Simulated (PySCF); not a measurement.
Two species compared at the same levels of theory.

First species: allyl vinyl ether, C₅H₈O.
Atom-mapped SMILES: `[CH2:1]=[CH:2][CH2:3][O:4][CH:5]=[CH2:6]` (hydrogens: H7, H8 on C1; H9 on C2; H10, H11 on C3; H12 on C5; H13, H14 on C6)

Second species: C5H8O.
SMILES: `O=CCC1CC1`

Levels: PBE0/def2-SVPD for dipole moment, HOMO energy, LUMO energy, HOMO–LUMO gap, static isotropic polarisability and electronic spatial extent ⟨r²⟩ about the centre of nuclear charge; TDDFT PBE0/def2-SVPD for lowest singlet excitation; TDA PBE0/def2-SVPD for lowest triplet excitation (Tamm–Dancoff); GFN2-xTB for rotational constant A and rotational constant C. Geometries: GFN2-xTB. Each species is one conformer at its optimised geometry, gas phase, non-relativistic unless stated. Electronic properties by PySCF.

The conformers computed, where there is a choice (atom-mapped SMILES and torsion angles):
- `[CH2:1]=[CH:2][CH2:3][O:4][CH:5]=[CH2:6]`: C1–C2–C3–O4 -137°, C2–C3–O4–C5 -179°, C3–O4–C5–C6 0°
- `[O:1]=[CH:2][CH2:3][CH:4]1[CH2:5][CH2:6]1`: O1–C2–C3–C4 -133°, C2–C3–C4–C5 149°

Values for the first species:

```
Dipole moment                                                     : 0.90 D
HOMO energy                                                       : -6.85 eV
LUMO energy                                                       : 0.00 eV
HOMO–LUMO gap                                                     : 6.85 eV
Lowest singlet excitation                                         : 5.88 eV
Lowest triplet excitation (Tamm–Dancoff)                          : 4.44 eV
Static isotropic polarisability                                   : 67.0 au
Electronic spatial extent ⟨r²⟩ about the centre of nuclear charge : 785 bohr²
Rotational constant A                                             : 13.736 GHz
Rotational constant C                                             : 1.540 GHz
```

**Question.** Estimate the same properties for the second species, and the change in each.

**Answer.** 
```json
{"property": "dipole moment", "first": "0.90 D", "second": "3.07 D", "second less first": "+2.17 D"}
{"property": "HOMO energy", "first": "-6.85 eV", "second": "-7.35 eV", "second less first": "-0.50 eV"}
{"property": "LUMO energy", "first": "0.00 eV", "second": "-0.73 eV", "second less first": "-0.73 eV"}
{"property": "HOMO–LUMO gap", "first": "6.85 eV", "second": "6.62 eV", "second less first": "-0.23 eV"}
{"property": "lowest singlet excitation", "first": "5.88 eV", "second": "4.28 eV", "second less first": "-1.60 eV"}
{"property": "lowest triplet excitation (Tamm–Dancoff)", "first": "4.44 eV", "second": "3.64 eV", "second less first": "-0.80 eV"}
{"property": "static isotropic polarisability", "first": "67.0 au", "second": "60.4 au", "second less first": "-6.6 au"}
{"property": "electronic spatial extent ⟨r²⟩ about the centre of nuclear charge", "first": "785 bohr²", "second": "690 bohr²", "second less first": "-95 bohr²"}
{"property": "rotational constant A", "first": "13.736 GHz", "second": "10.043 GHz", "second less first": "-3.693 GHz"}
{"property": "rotational constant C", "first": "1.540 GHz", "second": "1.806 GHz", "second less first": "+0.266 GHz"}
```

On the first: The polarisability is 9.93 Å³ as a volume (1 au = 0.148185 Å³), or 1.46 au for each of the 46 electrons. In atomic units the dipole is 0.35 e·bohr (1 au = 2.5417 D).

On the second: In wavenumbers S1 is 34500 cm⁻¹ (1 eV = 8065.54 cm⁻¹). No computed singlet falls in the visible range (750 to 380 nm, 1.65 to 3.26 eV); S1 lies 1.02 eV above its blue end.

Time and hardware: of two timed runs behind this (TDDFT PBE0/def2-SVPD; inputs of 14 atoms), the shorter took 19 s of wall time and the longer 26 s, on one thread of Arm Neoverse V1 or Intel Xeon Platinum 8259CL. The hosts were shared, so the times are rough.
